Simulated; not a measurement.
# BH7NP: rigid scan of one bond length

How does the energy of BH7NP change as one bond is stretched? Wanted for BH7NP: a rigid scan of one bond length. SMILES: N[BH2-][PH3+].

Program: an electronic-structure code, driven from Python. Level of theory: PBE0+D4/def2-SVP. These are calculated values, not measurements.

### 1 The system

Bond lengths: N1–B2 1.533 Å, B2–P3 1.895 Å, N1–H4 1.045 Å, N1–H5 1.045 Å, B2–H6 1.193 Å, B2–H7 1.192 Å, P3–H8 1.408 Å, P3–H9 1.408 Å, P3–H10 1.408 Å. Angles (14 of 15 angles, heavy atoms first): N1–B2–P3 109.6°, N1–B2–H6 110.0°, N1–B2–H7 109.6°, P3–B2–H6 109.4°, P3–B2–H7 109.0°, B2–N1–H4 107.3°, B2–N1–H5 107.6°, B2–P3–H8 109.4°, B2–P3–H9 109.4°, B2–P3–H10 109.4°, H6–B2–H7 109.2°, H4–N1–H5 106.6°, H8–P3–H9 109.5°, H8–P3–H10 109.5°.

The script holds or builds the structure itself.

### 2 Script

scan_bh7np.py

```python
import dft as az
import matplotlib.pyplot as plt
import numpy as np

BASIS = "def2-SVP"
FUNCTIONAL = "pbe0"
DISPERSION = "d4"


def main() -> None:
    geometry_ang = [
        ("N", (1.3948, 0.6166, 0.2522)),
        ("B", (0.4339, -0.4961, -0.1833)),
        ("P", (-1.3473, 0.0083, 0.2197)),
        ("H", (2.3667, 0.2533, 0.1289)),
        ("H", (1.2849, 1.4093, -0.4201)),
        ("H", (0.5352, -0.688, -1.3562)),
        ("H", (0.6941, -1.5016, 0.4016)),
        ("H", (-2.223, -1.0276, -0.1565)),
        ("H", (-1.6736, 1.1803, -0.4885)),
        ("H", (-1.4657, 0.2455, 1.6022)),
    ]
    system = az.Crystal.molecule()
    for symbol, xyz in geometry_ang:
        system = system.atom(symbol, xyz)

    symbols = [site.symbol for site in system.cartesian_sites]
    start = np.array([site.position_ang for site in system.cartesian_sites])
    axis = (start[0] - start[1]) / np.linalg.norm(start[0] - start[1])
    moving = [0, 3, 4]
    lengths, energies = [1.3, 1.41, 1.53, 1.69, 1.92, 2.3, 2.76, 3.37], []
    for length in lengths:
        xyz = start.copy()
        xyz[moving] += (length - np.linalg.norm(start[0] - start[1])) * axis
        point = az.Crystal.molecule()
        for symbol, xyz in zip(symbols, xyz):
            point = point.atom(symbol, xyz.tolist())
        setup = (
            point.calculation()
            .basis(gaussian=BASIS)
            .functional(FUNCTIONAL, dispersion=DISPERSION)
        )
        summary = setup.run(threads=1, pin="off").report
        energies.append(summary["free_energy_ev"])
        print(f"r = {length:6.3f} A  E = {energies[-1]:.5f} eV  <S^2> = {abs(summary['mean_field']['state']['spin_squared']):.3f}")

    print("energy above the lowest point (eV):", [round(e - min(energies), 3) for e in energies])
    plt.figure(figsize=(4.5, 3))
    plt.plot(lengths, np.array(energies) - min(energies), "o-")
    plt.xlabel("bond length (A)")
    plt.ylabel("E - E(min) (eV)")
    plt.tight_layout()
    plt.savefig("scan.png", dpi=100)


if __name__ == "__main__":
    main()
```

### 3 Running it

Run with:

```console
$ python scan_bh7np.py
```

The program printed:

```text
r =  1.300 A  E = -11556.52951 eV  <S^2> = 0.000
r =  1.410 A  E = -11557.38214 eV  <S^2> = 0.000
r =  1.530 A  E = -11557.64785 eV  <S^2> = 0.000
r =  1.690 A  E = -11557.42958 eV  <S^2> = 0.000
r =  1.920 A  E = -11556.64861 eV  <S^2> = 0.000
r =  2.300 A  E = -11555.19868 eV  <S^2> = 0.000
r =  2.760 A  E = -11553.80949 eV  <S^2> = 0.000
r =  3.370 A  E = -11552.64463 eV  <S^2> = 0.000
energy above the lowest point (eV): [1.118, 0.266, 0.0, 0.218, 0.999, 2.449, 3.838, 5.003]
```

Run time: 22 s. Hardware: 1 thread of AMD EPYC 7R13 (Zen 3), shared host; peak memory 0.25 GiB.

Lines on the test bed's own set-up are left out of the output.

### 4 The engine's runs

From the records of these 8 runs:

| run | distance (Å) | energy from run 3 (eV) | SCF cycles | CPU time (s) |
| --- | --- | --- | --- | --- |
| 1 | 1.30 | 1.1183 | 17 | 2.4 |
| 2 | 1.41 | 0.2657 | 15 | 2.2 |
| 3 | 1.53 | 0.0000 | 17 | 2.2 |
| 4 | 1.69 | 0.2183 | 17 | 2.7 |
| 5 | 1.92 | 0.9992 | 16 | 2.1 |
| 6 | 2.30 | 2.4492 | 17 | 2.2 |
| 7 | 2.76 | 3.8384 | 16 | 2 |
| 8 | 3.37 | 5.0032 | 16 | 2.5 |

### 5 What came out

| quantity | value |
| --- | --- |
| runs compared | 8 |
| range of energy | 5.003 eV |
| lowest point, distance (Å) | 1.53 |

**Reading.** The curve has its lowest point inside the range, at 1.53. The ends stand 1.12 and 5 eV above it. The distance scanned is the script's pair 1, 0. Notes:
- The rest of the molecule is held rigid at a force-field or estimated start geometry, and the basis set is modest; single-reference methods fail as a bond breaks.
- The orbitals are restricted, so S² is zero by construction.
